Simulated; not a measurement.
in.yaml

```yaml
crystal:
  periodic: [false, false, false]
  atoms:
    - {symbol: Se, position_ang: [0.000000, 0.000000, 0.000000]}
    - {symbol: H, position_ang: [0.000000, 0.000000, 1.490000]}
basis:
  gaussian: {orbitals: 6-31G}
total_charge: 1
correlation: {method: fic_mrcisd_q, electrons: outside_noble_gas, active_space: {window: {electrons: 2, orbitals: 2}, states: [{multiplicity: 1, weights: [1, 1]}], root: 2}}
accuracy: high
```

```sh
$ dft run in.yaml --threads 1 --pin off --events-out ev --progress --plain --max-ram 2393MiB
```

**Question.** What does the program do with this input?

**Answer.** Refused. The input was made wrong on purpose (root beyond the states), so the run isn't a sound calculation of what was asked.
```
Error: the active space averages no state 2, counted from zero
```

The run behind this (2 atoms in its input) lasted 0.03 s of wall time on one thread of Intel Xeon at 2.6 GHz. The host was shared, and the program was a development build.
